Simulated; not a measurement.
Spin states of hydrogen sulfide, started from a rough parent molecule geometry. Each multiplicity (1, 3) was relaxed separately, from its own PBE0/def2-TZVP geometry; that of the singlet:

```xyz
3

S     -0.0204     0.6187    -0.0062
H     -0.9572    -0.3411     0.0129
H      0.9776    -0.2776    -0.0067
```

Charge 0. Energies are electronic, without zero-point terms. Runs at multiplicity 5 are not shown (unconverged, doubtful or too high), so this orders the listed states alone. The multiplicity alone is fixed; the spatial state is the one that the search reached.

Results with frozen-core CCSD(T)/def2-TZVP (unrestricted):

```tsv
state	ΔE (kcal/mol)	<S²> of the reference	point group	bonding	Hessian
singlet	0.0	0.00	C2v	same bonds	minimum
triplet	91.4	2.01	Cs	separated HS + H (closest contact H···H 4.0 Å), [H].[SH]	shallow minimum of a very loose contact (lowest mode 20 cm⁻¹)
```

- singlet: Bond lengths (Å): S1–H2 1.341, S1–H3 1.341; angles (°): H2–S1–H3 92.7.
- triplet: Bond lengths (Å): S1–H2 1.346; closest contact between the pieces: H2···H3 4.03.

triplet: Which piece holds the spin is not read from the run.
triplet: Distances between the pieces and their soft modes are only loosely converged.
